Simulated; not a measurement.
# Which isomer of H7N2Si+ gives these data?

These gas-phase data were calculated for one isomer of H7N2Si+ at B3LYP-D3(BJ)/def2-SVP (harmonic, unscaled wavenumbers; equilibrium rotational constants with average atomic masses):

```
rotational constants            : 24.52, 5.046, 4.584 GHz
all wavenumbers above 1500 cm⁻¹ : 3575, 3479, 3435, 3324, 2341, 2324, 2290, 1661, 1619
```

Candidates:

(1) `N[SiH2][NH3+]`, a singlet
(2) `N[NH2+][SiH3]`, a singlet
(3) `[NH3+][SiH-][NH3+]`, a singlet

Task: Assign the data to one candidate and say why.

Result: Candidate (2). 4 modes lie between 3250 and 3800 cm⁻¹, one for each N–H bond, while (1) has 5, (3) has 6.

The same quantities for all candidates:

|  | rotational constants (GHz) | wavenumbers above 1500 cm⁻¹ | E above the lowest, B3LYP-D3(BJ)/def2-SVP (kcal/mol) |
| --- | --- | --- | --- |
| (1) | 17.44, 5.913, 4.937 | 3656, 3566, 3496, 3490, 3396, 2338, 2310, 1615, 1608, 1540 | 0.0 |
| (2) | 24.52, 5.046, 4.584 | 3575, 3479, 3435, 3324, 2341, 2324, 2290, 1661, 1619 | 58.8 |
| (3) | 12.54, 5.834, 4.323 | 3519, 3519, 3497, 3497, 3410, 3409, 2082, 1635, 1623, 1623, 1613 | 22.2 |

Each candidate is one conformer. Programs: an electronic-structure code.

Run times: 6 timed runs behind this (inputs of 10 atoms) needed 30 s to 3.9 min of wall time each (median 2.8 min), on one thread of AMD EPYC (Zen 3). Launch command: `dft run input.yaml --threads 1 --pin off --max-ram 2610MiB --events-out events.jsonl --progress --plain --runs-dir runs`. The hosts were shared, and the program was a development build.
